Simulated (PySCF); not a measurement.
# One shape, several levels: quartet NH+

Wanted: a comparison of 6 runs (U-wB97M-V/def2-TZVPPD, U-wB97X/def2-TZVPPD, UB2PLYP/def2-TZVPPD, UB3LYP/def2-TZVPPD, UCAM-B3LYP/def2-TZVPPD, UM06-L/def2-TZVPPD) of quartet NH+. 

Program for the calculation: PySCF 2.14.0.

10 further runs of the same task are left out: 1 that didn't finish, 9 set aside as unsound or not needed. Runs told in other sessions of the task aren't counted.

## Step 1: The molecule

NH+ has 2 atoms, charge +1, and is taken as a quartet. As SMILES of the parent species, `[NH+]`. The shape is that of a GFN2-xTB optimisation. That shape belongs to the parent species and isn't relaxed for this state.

Bond lengths: N1–H2 1.093 Å.

## Step 2: The energy at U-wB97M-V/def2-TZVPPD (run 1)

Input file geometry.xyz:

```xyz
2

N      0.000000     0.000000     0.000000
H      0.000000     0.000000     1.092650
```

Input file calc.py:

```python
from pyscf import gto, dft

system = gto.Mole()
system.atom = 'geometry.xyz'
system.spin = 3
system.charge = 1
system.max_memory = 1860
system.verbose = 4
system.basis = 'def2-tzvppd'
system.build()

myscf = dft.UKS(system, xc='wb97m-v')
myscf.conv_tol = 1e-10
myscf.nlcgrids.level = 1
myscf.grids.level = 5
myscf.kernel()
if not myscf.converged:
    myscf = myscf.newton().run(myscf.mo_coeff, myscf.mo_occ)

etot = myscf.e_tot
print('E(%s) = %.9f' % ('WB97M-V', etot))
```

Started as:

```console
$ OMP_NUM_THREADS=1 python calc.py
```

What it wrote:

```text
PySCF version 2.14.0

[INPUT] num. atoms = 2
[INPUT] num. electrons = 7
[INPUT] charge = 1
[INPUT] spin (= nelec alpha-beta = 2S) = 3
[INPUT] symmetry False subgroup None
[INPUT] Mole.unit = angstrom
[INPUT] Symbol           X                Y                Z      unit          X                Y                Z       unit  Magmom
[INPUT]  1 N      0.000000000000   0.000000000000   0.000000000000 AA    0.000000000000   0.000000000000   0.000000000000 Bohr   0.0
[INPUT]  2 H      0.000000000000   0.000000000000   1.092650000000 AA    0.000000000000   0.000000000000   2.064809250006 Bohr   0.0

nuclear repulsion = 3.39014366580332
number of shells = 20
number of NR pGTOs = 71
number of NR cGTOs = 54
basis = def2-tzvppd
ecp = {}

[... 44 lines left out ...]
WARN: HOMO -0.219337209276586 >= LUMO -0.37732631521579
[... 42 lines left out ...]
converged SCF energy = -54.7209881510048  <S^2> = 3.7520403  2S+1 = 4.00102
E(WB97M-V) = -54.720988151
```

It took 11 s on 1 thread of Arm Neoverse V1, shared host; peak memory 0.3 GiB.

## Step 3: A single-point energy at U-wB97X/def2-TZVPPD (run 2)

Input file run.py:

```python
from pyscf import gto, dft

mol = gto.M(
    atom='''
N      0.000000     0.000000     0.000000
H      0.000000     0.000000     1.092650
''',
    max_memory=1860,
    spin=3,
    basis='def2-tzvppd',
    verbose=3,
    charge=1,
)

mf = dft.UKS(mol)
mf.xc = 'wb97x'
mf.grids.level = 5
mf.conv_tol = 1e-10
mf.kernel()
if not mf.converged:
    mf = mf.newton().run(mf.mo_coeff, mf.mo_occ)

e_tot = mf.e_tot
print('E(%s) = %.9f' % ('WB97X', e_tot))
```

Started as:

```console
$ OMP_NUM_THREADS=1 python run.py
```

What it wrote:

```text
WARN: HOMO -0.226492347564606 >= LUMO -0.386230931186567

converged SCF energy = -54.7288028448486  <S^2> = 3.7533687  2S+1 = 4.001684
E(WB97X) = -54.728802845
```

Wall time 4.2 s (1 thread of Arm Neoverse V1, shared host); peak memory 0.27 GiB.

Runs 3 to 5 aren't shown in full; the table further down has their settings and results.

## Step 4: A single-point energy at UM06-L/def2-TZVPPD (run 6)

Input file input.py:

```python
from pyscf import gto, dft

system = gto.M(
    atom='N 0.000000 0.000000 0.000000; H 0.000000 0.000000 1.092650',
    charge=1,
    spin=3,
    verbose=4,
    basis='def2-tzvppd',
    max_memory=1860,
)

calc0 = dft.UKS(system)
calc0.xc = 'm06-l'
calc0.conv_tol = 1e-10
calc0.grids.level = 5
calc0.kernel()
if not calc0.converged:
    calc0 = calc0.newton().run(calc0.mo_coeff, calc0.mo_occ)

e_tot = calc0.e_tot
print('E = %.10f Eh' % e_tot)
```

Started as:

```console
$ OMP_NUM_THREADS=1 python input.py
```

What it wrote:

```text
PySCF version 2.14.0

[INPUT] num. atoms = 2
[INPUT] num. electrons = 7
[INPUT] charge = 1
[INPUT] spin (= nelec alpha-beta = 2S) = 3
[INPUT] symmetry False subgroup None
[INPUT] Mole.unit = angstrom
[INPUT] Symbol           X                Y                Z      unit          X                Y                Z       unit  Magmom
[INPUT]  1 N      0.000000000000   0.000000000000   0.000000000000 AA    0.000000000000   0.000000000000   0.000000000000 Bohr   0.0
[INPUT]  2 H      0.000000000000   0.000000000000   1.092650000000 AA    0.000000000000   0.000000000000   2.064809250006 Bohr   0.0

nuclear repulsion = 3.39014366580332
number of shells = 20
number of NR pGTOs = 71
number of NR cGTOs = 54
basis = def2-tzvppd
ecp = {}

[... 34 lines left out ...]
WARN: HOMO -0.227395760017423 >= LUMO -0.35930848793269
[... 42 lines left out ...]
converged SCF energy = -54.7468184138188  <S^2> = 3.7549813  2S+1 = 4.0024899
E = -54.7468184138 Eh
```

It took 7.5 s on 1 thread of Arm Neoverse V1, shared host; peak memory 0.3 GiB.

## Step 5: Overview of the runs

| run | level | nlc grid | frozen core orbitals | energy (Eh) | HOMO energy (eV) | LUMO energy (eV) | ⟨S²⟩ | wall time |
| --- | --- | --- | --- | --- | --- | --- | --- | --- |
| 1 | U-wB97M-V/def2-TZVPPD | 1 | – | -54.720988 | -24.51 | -14.65 | 3.752 | 11 s |
| 2 | U-wB97X/def2-TZVPPD | – | – | -54.728803 | -24.71 | -14.25 | 3.753 | 4.2 s |
| 3 | UB2PLYP/def2-TZVPPD | – | 1 | -54.702095 | -24.28 | -14.89 | 3.752 | 3.9 s |
| 4 | UB3LYP/def2-TZVPPD | – | – | -54.736253 | -21.74 | -17.73 | 3.752 | 3.6 s |
| 5 | UCAM-B3LYP/def2-TZVPPD | – | – | -54.712069 | -23.65 | -15.98 | 3.752 | 4.5 s |
| 6 | UM06-L/def2-TZVPPD | – | – | -54.746818 | -20.58 | -17.24 | 3.755 | 7.5 s |

## Step 6: What came out

| quantity | value |
| --- | --- |
| run 6: total energy | -54.74682 Eh |
| run 6: HOMO energy (highest over α and β) | -20.58 eV |
| run 6: LUMO energy (lowest over α and β) | -17.24 eV |
| run 6: ⟨S²⟩ | 3.755 |

What this shows: Totals of different functionals can't be ranked against each other. All runs together took 34 s, the longest 11 s.
